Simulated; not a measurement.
**Ligand exchange: C2H6O + Mg(CH3)(NH2) → C2H7NO + MgH(CH3)**

Species: C2H6O (ethanol) `CCO`, singlet; Mg(CH3)(NH2), singlet; C2H7NO `NCCO`, singlet; MgH(CH3), singlet. The partners trade H for NH2: C–H and Mg–NH2 bonds give way to C–NH2 and Mg–H.

Shapes, held fixed at every level: PBE0-D4/def2-TZVP. Flexible molecules stand in one conformer, not always the lowest. Programs: an electronic-structure code. Electronic energies: no zero-point or thermal term.

```json
{"level": "HF/def2-SVP", "kind": "Hartree–Fock", "ΔE (kJ/mol)": "+113.7", "less CCSD(T)/def2-TZVPP": "-14.6"}
{"level": "SPW92/def2-TZVPP", "kind": "LDA", "ΔE (kJ/mol)": "+113.7", "less CCSD(T)/def2-TZVPP": "-14.6"}
{"level": "PBE-D4/def2-TZVPP", "kind": "GGA", "ΔE (kJ/mol)": "+123.0", "less CCSD(T)/def2-TZVPP": "-5.3"}
{"level": "wB97M-V/def2-TZVPP", "kind": "range-separated hybrid", "ΔE (kJ/mol)": "+125.0", "less CCSD(T)/def2-TZVPP": "-3.3"}
{"level": "MP2/def2-SVP", "kind": "perturbation theory", "ΔE (kJ/mol)": "+125.9", "less CCSD(T)/def2-TZVPP": "-2.4"}
{"level": "CCSD/def2-SVP", "kind": "coupled cluster or CI", "ΔE (kJ/mol)": "+117.3", "less CCSD(T)/def2-TZVPP": "-11.0"}
{"level": "CCSD/def2-TZVPP", "kind": "coupled cluster or CI", "ΔE (kJ/mol)": "+128.3", "less CCSD(T)/def2-TZVPP": "0.0"}
{"level": "CCSD(T)/def2-TZVPP", "kind": "coupled cluster or CI", "ΔE (kJ/mol)": "+128.3", "less CCSD(T)/def2-TZVPP": "0.0"}
```

The highest level, CCSD(T)/def2-TZVPP, gives ΔE = +128.3 kJ/mol; the levels span +113.7 to +128.3. The column of differences is taken from that level and isn't an error. No measured value is set beside it here. Correlated rows may include outer-core shells of Mg, which these sets cover unevenly.

Time and hardware: 23 timed runs behind this (inputs of 6 to 11 atoms) took 0.3 s to 4.9 min of wall time each (median 6 s), on 2 to 4 threads of Arm Neoverse V1 (where recorded), plus one NVIDIA H100 GPU for one of the runs. Among them: CCSD(T)/def2-SVP single point (4 runs), 0.3 to 10 s each on 2 to 4 threads; PBE0-D4/def2-TZVP vibrational analysis (3 runs), 11 s to 4.9 min each on 2 to 4 threads. This isn't a like-for-like benchmark. Some hosts and some GPUs were shared, so the times are rough. The program was a development build.
